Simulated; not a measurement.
## PtS (P4₂/mmc, No. 131): properties by level of theory

```json
[
 {"level (code)": "LDA", "lattice constant a (Å)": "3.446", "lattice parameter c (Å)": "6.046"},
 {"level (code)": "PBEsol", "lattice constant a (Å)": "3.475", "lattice parameter c (Å)": "6.068"},
 {"level (code)": "PBE-D4", "lattice constant a (Å)": "3.475", "lattice parameter c (Å)": "6.114"}
]
```

The program's density-functional and Hartree–Fock values are scalar-relativistic unless marked +SOC, with PAW data made under PBE.

Computed values are for the static lattice.

The program is an electronic-structure code.
